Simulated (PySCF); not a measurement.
Gas-phase reaction: Si + CH3CF3 + C3H8 + 4 SiHF3 = 5 CH3SiF3

Computed with PySCF (xtb for GFN2) and rigid-rotor harmonic-oscillator thermochemistry at 1 bar. † marks an energy on the PBE0/def2-TZVP geometry and frequencies; other levels use their own. CCSD(T) freezes the core. Open shells (unrestricted): Si (multiplicity 3); the rest are closed-shell singlets. GFN2 has no spin-polarisation term. Spin-orbit splitting is ignored; it lowers the true energy and changes the entropy of Si. CCSD(T) isn't extrapolated to the basis-set limit.

GFN2-xTB gives ΔH°(298 K) = -709 kJ.

Task: What do CCSD(T)/def2-SVP†, ωB97M-V/def2-TZVP†, PBE0/def2-SVP† give?

Result: CCSD(T)/def2-SVP†: -1001 kJ; ωB97M-V/def2-TZVP†: -1180 kJ; PBE0/def2-SVP†: -1060 kJ. For scale, ΔH°(298 K) is -709 kJ at this level, -1180 kJ at ωB97M-V/def2-TZVP†, and runs from -1203 to -709 kJ over the 20 levels computed († marks an energy on the PBE0/def2-TZVP geometry).
